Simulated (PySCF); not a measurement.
# C₄H₆F₂: spin-spin couplings at several levels of theory, part 4 of 4

PySCF 2.14.0. Atoms count from 0.

## 11. J couplings: B3LYP/def2-TZVP

The job: settings as JSON, then the geometry in Å.

```
{"job": {"kind": "j", "xc": "B3LYP", "basis": "def2-TZVP"}, "charge": 0, "multiplicity": 1}
F     -1.057108    -1.895783     0.558780
C     -0.590515    -0.853532    -0.174473
C      0.913898    -0.580229    -0.184840
C      0.555424     0.922311    -0.201121
C     -0.816488     0.559136     0.381437
F     -0.766149     0.543631     1.750724
H     -0.993521    -0.925485    -1.200182
H      1.346237    -0.867562     0.783967
H      1.518852    -1.000324    -1.000331
H      1.156885     1.600590     0.419240
H      0.474834     1.335312    -1.217239
H     -1.711821     1.122538     0.072528
```

With the program's defaults for keys left out, this is: B3LYP/def2-TZVP indirect spin-spin coupling, non-relativistic, gas phase.

The program printed:

```text
coarse grid: 10240 points
cycle   1  E = -355.7555445968  dE =  7.289e-01  |g| = 6.874e-01  |ddm| = 2.680e+00
cycle   2  E = -355.6589987891  dE =  9.655e-02  |g| = 1.077e+00  |ddm| = 2.455e+00
cycle   3  E = -355.8316658794  dE = -1.727e-01  |g| = 9.304e-02  |ddm| = 1.641e+00
cycle   4  E = -355.8329505858  dE = -1.285e-03  |g| = 4.680e-02  |ddm| = 1.056e-01
cycle   5  E = -355.8334450715  dE = -4.945e-04  |g| = 5.913e-03  |ddm| = 4.922e-02
cycle   6  E = -355.8334517849  dE = -6.713e-06  |g| = 1.434e-03  |ddm| = 7.093e-03
final grid: 100272 points
cycle   7  E = -355.8336333260  dE = -8.010e-05  |g| = 7.440e-03  |ddm| = 7.089e-02
cycle   8  E = -355.8336197357  dE =  1.359e-05  |g| = 1.155e-02  |ddm| = 1.454e-02
cycle   9  E = -355.8336435447  dE = -2.381e-05  |g| = 8.950e-04  |ddm| = 1.172e-02
cycle  10  E = -355.8336436538  dE = -1.091e-07  |g| = 3.787e-04  |ddm| = 1.517e-03
cycle  11  E = -355.8336436829  dE = -2.916e-08  |g| = 5.653e-05  |ddm| = 3.425e-04
cycle  12  E = -355.8336436835  dE = -5.571e-10  |g| = 2.266e-05  |ddm| = 9.959e-05
converged SCF energy = -355.8336436835

Indirect spin-spin couplings (Hz)
  i      j    bonds     total        FC       PSO       DSO        SD
  0 F    1 C    1   -331.604  -358.396    10.661     0.939    15.192
  0 F    2 C    2     17.941    13.846     1.693    -0.087     2.489
  0 F    3 C    3     15.799    18.647    -2.513    -0.369     0.035
  0 F    4 C    2     16.058    12.975     0.245    -0.003     2.841
  0 F    5 F    3      5.275    -5.596     6.093     0.122     4.656
  0 F    6 H    2     54.547    51.060     7.681    -1.014    -3.179
  0 F    7 H    3     16.399    15.554     1.212     0.203    -0.570
  0 F    8 H    3      1.561     0.868     1.711    -1.121     0.103
  0 F    9 H    4     12.894    14.275     0.403    -1.563    -0.220
  0 F   10 H    4     -4.309    -2.471    -0.298    -1.617     0.077
  0 F   11 H    3     -1.208    -1.450     1.176    -1.091     0.158
  1 C    2 C    1     30.541    30.566    -0.311     0.286         -
  1 C    3 C    2     -2.104    -2.214     0.010     0.100         -
  1 C    4 C    1     33.130    32.844    -0.055     0.341         -
  1 C    5 F    2     17.085    16.238    -0.940     0.085     1.702
  1 C    6 H    1    150.299   149.197    -0.238     1.340         -
  1 C    7 H    2     -7.272    -7.429     0.081     0.075         -
  1 C    8 H    2     -2.375    -2.355     0.053    -0.073         -
  1 C    9 H    3     16.689    16.815     0.290    -0.416         -
  1 C   10 H    3      0.509     0.418     0.087     0.005         -
  1 C   11 H    2      0.160     0.125     0.076    -0.041         -
  2 C    3 C    1     26.351    25.657     0.470     0.224         -
  2 C    4 C    2     -7.037    -6.934    -0.183     0.081         -
  2 C    5 F    3     -1.375    -1.351     0.210    -0.048    -0.186
  2 C    6 H    2     -1.255    -1.235     0.051    -0.070         -
  2 C    7 H    1    134.495   132.625     0.889     0.981         -
  2 C    8 H    1    140.560   138.799     0.881     0.879         -
  2 C    9 H    2     -1.460    -1.574     0.299    -0.185         -
  2 C   10 H    2     -3.466    -3.621     0.294    -0.138         -
  2 C   11 H    3     10.156    10.353     0.320    -0.517         -
  3 C    4 C    1     29.241    29.248    -0.285     0.278         -
  3 C    5 F    2     18.961    16.462     1.523    -0.017     0.993
  3 C    6 H    3      0.429     0.398     0.087    -0.056         -
  3 C    7 H    2     -4.842    -5.011     0.244    -0.074         -
  3 C    8 H    2     -1.398    -1.509     0.332    -0.222         -
  3 C    9 H    1    143.122   141.387     0.822     0.913         -
  3 C   10 H    1    131.395   129.401     1.089     0.905         -
  3 C   11 H    2      1.277     1.359     0.116    -0.198         -
  4 C    5 F    1   -292.222  -331.048    19.506     0.950    18.369
  4 C    6 H    2      3.691     3.551     0.033     0.107         -
  4 C    7 H    3      1.347     1.513    -0.138    -0.028         -
  4 C    8 H    3     12.840    13.066     0.214    -0.440         -
  4 C    9 H    2     -5.329    -5.489     0.213    -0.053         -
  4 C   10 H    2      1.315     1.170     0.124     0.021         -
  4 C   11 H    1    164.064   163.195    -0.399     1.268         -
  5 F    6 H    3     14.058    15.854     0.356    -1.975    -0.177
  5 F    7 H    4      0.240     0.110    -0.354     0.693    -0.209
  5 F    8 H    4     -2.397    -1.938     1.496    -1.728    -0.226
  5 F    9 H    3     24.536    23.989     0.711     0.225    -0.388
  5 F   10 H    3     27.258    28.478     0.937    -1.916    -0.242
  5 F   11 H    2     61.630    57.609     8.326    -0.958    -3.346
  6 H    7 H    3      8.134     8.712     2.043    -2.620         -
  6 H    8 H    3      6.749     6.701     0.019     0.029         -
  6 H    9 H    4     -1.792    -1.344     1.684    -2.132         -
  6 H   10 H    4      1.014     0.858    -0.500     0.656         -
  6 H   11 H    3      3.851     3.711    -0.092     0.232         -
  7 H    8 H    2     -9.742    -9.668     2.046    -2.120         -
  7 H    9 H    3     10.041     9.949    -0.027     0.119         -
  7 H   10 H    3     10.665    11.190     2.041    -2.565         -
  7 H   11 H    4     -1.228    -0.696     1.784    -2.317         -
  8 H    9 H    3      1.296     1.620     1.341    -1.665         -
  8 H   10 H    3      7.162     7.144     0.234    -0.217         -
  8 H   11 H    4      3.911     4.329     1.543    -1.961         -
  9 H   10 H    2    -12.093   -12.015     2.101    -2.179         -
  9 H   11 H    3     -0.238     0.061     1.273    -1.571         -
 10 H   11 H    3      3.767     3.714     0.075    -0.022         -
```

Wall time 45 s (1 thread of Arm Neoverse V1, shared host); peak memory 0.88 GiB.

The basis is not made for couplings: without tight functions at the nuclei these values are rough.

Key values: J(F0,C1) -311.9 Hz, J(C1,H6) 157.2 Hz, J(C2,H7) 138.8 Hz (means over like pairs).

## 12. Indirect couplings: B3LYP/cc-pVTZ

Settings changed since step 11:

```diff
@@ -1,2 +1,2 @@
-{"job": {"kind": "j", "xc": "B3LYP", "basis": "def2-TZVP"}, "charge": 0, "multiplicity": 1}
+{"job": {"kind": "j", "xc": "B3LYP", "basis": "cc-pVTZ"}, "charge": 0, "multiplicity": 1}
 F     -1.057108    -1.895783     0.558780
```

Level: B3LYP/cc-pVTZ indirect spin-spin coupling, non-relativistic, gas phase.

The program printed:

```text
coarse grid: 10240 points
cycle   1  E = -355.7425393626  dE =  7.248e-01  |g| = 6.905e-01  |ddm| = 6.983e+00
cycle   2  E = -355.6502756613  dE =  9.226e-02  |g| = 1.072e+00  |ddm| = 2.546e+00
cycle   3  E = -355.8186641191  dE = -1.684e-01  |g| = 9.148e-02  |ddm| = 1.538e+00
cycle   4  E = -355.8199343902  dE = -1.270e-03  |g| = 4.561e-02  |ddm| = 1.969e-01
cycle   5  E = -355.8203996000  dE = -4.652e-04  |g| = 5.880e-03  |ddm| = 7.456e-02
cycle   6  E = -355.8204061175  dE = -6.518e-06  |g| = 1.568e-03  |ddm| = 1.011e-02
final grid: 100272 points
cycle   7  E = -355.8183881199  dE = -8.895e-05  |g| = 9.248e-03  |ddm| = 1.144e-01
cycle   8  E = -355.8183670907  dE =  2.103e-05  |g| = 1.463e-02  |ddm| = 3.034e-02
cycle   9  E = -355.8184023421  dE = -3.525e-05  |g| = 8.638e-04  |ddm| = 1.905e-02
cycle  10  E = -355.8184024487  dE = -1.066e-07  |g| = 3.840e-04  |ddm| = 1.796e-03
cycle  11  E = -355.8184024804  dE = -3.172e-08  |g| = 6.546e-05  |ddm| = 6.378e-04
cycle  12  E = -355.8184024812  dE = -8.074e-10  |g| = 2.157e-05  |ddm| = 1.200e-04
converged SCF energy = -355.8184024812

Indirect spin-spin couplings (Hz)
  i      j    bonds     total        FC       PSO       DSO        SD
  0 F    1 C    1   -278.431  -305.605    11.093     0.939    15.142
  0 F    2 C    2     15.400    11.572     1.494    -0.085     2.420
  0 F    3 C    3     13.826    16.667    -2.519    -0.368     0.046
  0 F    4 C    2     13.125    10.321     0.035    -0.002     2.770
  0 F    5 F    3      5.475    -5.937     6.776     0.125     4.511
  0 F    6 H    2     46.581    43.186     7.580    -1.025    -3.160
  0 F    7 H    3     15.549    14.795     1.133     0.201    -0.580
  0 F    8 H    3      1.114     0.355     1.755    -1.124     0.129
  0 F    9 H    4     10.649    11.971     0.452    -1.565    -0.209
  0 F   10 H    4     -3.962    -2.176    -0.257    -1.619     0.090
  0 F   11 H    3     -1.208    -1.501     1.209    -1.095     0.179
  1 C    2 C    1     24.611    24.544    -0.222     0.288         -
  1 C    3 C    2     -1.269    -1.357    -0.013     0.101         -
  1 C    4 C    1     27.409    27.032     0.035     0.342         -
  1 C    5 F    2     12.653    11.933    -1.024     0.087     1.657
  1 C    6 H    1    136.839   135.794    -0.275     1.320         -
  1 C    7 H    2     -6.491    -6.639     0.076     0.073         -
  1 C    8 H    2     -2.894    -2.857     0.039    -0.076         -
  1 C    9 H    3     14.688    14.806     0.299    -0.417         -
  1 C   10 H    3      0.356     0.271     0.081     0.004         -
  1 C   11 H    2     -0.888    -0.902     0.057    -0.043         -
  2 C    3 C    1     20.455    19.699     0.530     0.226         -
  2 C    4 C    2     -5.343    -5.225    -0.200     0.082         -
  2 C    5 F    3     -1.341    -1.355     0.243    -0.046    -0.183
  2 C    6 H    2     -1.060    -1.035     0.048    -0.072         -
  2 C    7 H    1    123.838   122.030     0.851     0.958         -
  2 C    8 H    1    131.754   130.001     0.899     0.853         -
  2 C    9 H    2     -1.658    -1.763     0.291    -0.187         -
  2 C   10 H    2     -3.103    -3.257     0.295    -0.140         -
  2 C   11 H    3      9.421     9.608     0.331    -0.518         -
  3 C    4 C    1     23.635    23.548    -0.192     0.279         -
  3 C    5 F    2     13.751    11.294     1.508    -0.015     0.963
  3 C    6 H    3      0.439     0.396     0.100    -0.056         -
  3 C    7 H    2     -4.314    -4.478     0.240    -0.076         -
  3 C    8 H    2     -1.619    -1.721     0.327    -0.224         -
  3 C    9 H    1    132.851   131.142     0.821     0.889         -
  3 C   10 H    1    121.537   119.580     1.077     0.880         -
  3 C   11 H    2      0.524     0.616     0.107    -0.200         -
  4 C    5 F    1   -253.053  -292.122    19.920     0.951    18.198
  4 C    6 H    2      3.662     3.542     0.015     0.105         -
  4 C    7 H    3      1.332     1.488    -0.127    -0.029         -
  4 C    8 H    3     11.050    11.266     0.225    -0.441         -
  4 C    9 H    2     -4.846    -4.993     0.203    -0.056         -
  4 C   10 H    2      1.262     1.130     0.112     0.019         -
  4 C   11 H    1    155.212   154.356    -0.390     1.247         -
  5 F    6 H    3     12.639    14.414     0.422    -1.980    -0.217
  5 F    7 H    4      0.361     0.322    -0.441     0.695    -0.215
  5 F    8 H    4     -1.972    -1.579     1.549    -1.732    -0.211
  5 F    9 H    3     22.692    22.208     0.665     0.223    -0.403
  5 F   10 H    3     23.921    25.084     1.027    -1.920    -0.270
  5 F   11 H    2     54.587    50.749     8.220    -0.970    -3.413
  6 H    7 H    3      8.178     8.626     2.187    -2.635         -
  6 H    8 H    3      6.773     6.718     0.037     0.018         -
  6 H    9 H    4     -1.678    -1.336     1.800    -2.142         -
  6 H   10 H    4      0.964     0.831    -0.518     0.652         -
  6 H   11 H    3      3.886     3.750    -0.085     0.221         -
  7 H    8 H    2     -9.614    -9.612     2.160    -2.163         -
  7 H    9 H    3      9.937     9.835    -0.006     0.108         -
  7 H   10 H    3     10.795    11.181     2.195    -2.580         -
  7 H   11 H    4     -1.138    -0.707     1.896    -2.326         -
  8 H    9 H    3      1.419     1.657     1.441    -1.679         -
  8 H   10 H    3      7.025     6.989     0.264    -0.228         -
  8 H   11 H    4      4.049     4.372     1.646    -1.969         -
  9 H   10 H    2    -11.844   -11.835     2.213    -2.222         -
  9 H   11 H    3     -0.150     0.077     1.357    -1.585         -
 10 H   11 H    3      3.729     3.669     0.093    -0.033         -
```

It took 57 s on 1 thread of Arm Neoverse V1, shared host; peak memory 0.91 GiB.

This basis has no tight s functions, so the Fermi-contact terms are rough.

Key values: J(F0,C1) -265.7 Hz, J(C1,H6) 146.0 Hz, J(C2,H7) 128.3 Hz (means over like pairs).

## 13. Side by side: spin-spin couplings

Couplings (Hz), each a mean over the pairs like the one named, with basis size and wall time:

| run | F0–C1 | C1–H6 | C2–H7 | C2–H8 | F0–H6 | C1–C4 | C1–C2 | functions | time |
| --- | --- | --- | --- | --- | --- | --- | --- | --- | --- |
| LDA/pcJ-1 | -288.8 | 126.9 | 113.5 | 110.5 | 46.7 | 17.4 | 16.0 | 222 | 20 s |
| PBE/pcJ-1 | -301.1 | 149.9 | 134.9 | 131.4 | 56.1 | 28.5 | 25.7 | 222 | 30 s |
| KT2/pcJ-1 | -299.1 | 158.5 | 142.4 | 138.4 | 57.8 | 19.7 | 17.6 | 222 | 33 s |
| PBE0/pcJ-1 | -269.8 | 155.8 | 139.0 | 135.9 | 58.8 | 35.5 | 31.6 | 222 | 51 s |
| B97-2/pcJ-1 | -262.4 | 149.0 | 132.7 | 129.7 | 52.9 | 34.2 | 30.7 | 222 | 43 s |
| CAM-B3LYP/pcJ-1 | -258.6 | 161.9 | 144.4 | 141.1 | 60.1 | 36.3 | 32.5 | 222 | 59 s |
| BHandHLYP/pcJ-1 | -235.3 | 176.3 | 157.5 | 154.0 | 66.3 | 47.8 | 42.5 | 222 | 52 s |
| B3LYP/pcJ-0 | -364.7 | 139.2 | 126.5 | 123.3 | 38.4 | 22.7 | 22.2 | 96 | 9.6 s |
| B3LYP/def2-TZVP | -311.9 | 157.2 | 138.8 | 136.0 | 58.1 | 33.1 | 29.9 | 222 | 45 s |
| B3LYP/cc-pVTZ | -265.7 | 146.0 | 128.3 | 126.6 | 50.6 | 27.4 | 24.1 | 264 | 57 s |

## 14. Outcome

What follows sums up all 4 parts.

| quantity | value |
| --- | --- |
| point group | C1 |
| rotational constants (main isotopes) | 4.88, 3.84, 2.61 GHz |
| largest coupling of the table (LDA/pcJ-1) | ¹J(F,C) F0–C1, -288.8 Hz (mean over like pairs) |
| range of J(F0,C1), mean over like pairs | -364.7 to -235.3 Hz |

What this shows: Single values in the summary come from the first sound run of each kind (LDA/pcJ-1), which need not be the best level. The start of the PBE0/def2-SVP relaxation was shaken at random by about 0.01 Å, so part of the energy gained, and of the first lengths quoted, undoes that. Relaxing lowered the energy by 0.186 eV in 9 steps; the close pair that moved most is C3–C4, from 1.571 to 1.534 Å. Of the pairs tabulated at LDA/pcJ-1, F0–C1 (mean over like pairs) couples most strongly (-288.8 Hz; Fermi contact -323.7 Hz). Couplings across rotatable bonds belong to this one conformer; where others are populated, the observed values are averages. Density functionals describe couplings to fluorine poorly, F–F couplings above all, so those rows are rough. The coupling F0–C1, as a mean over pairs of its kind, runs from -364.7 Hz (B3LYP/pcJ-0) to -235.3 Hz (BHandHLYP/pcJ-1). Couplings from bases without tight functions are rough.
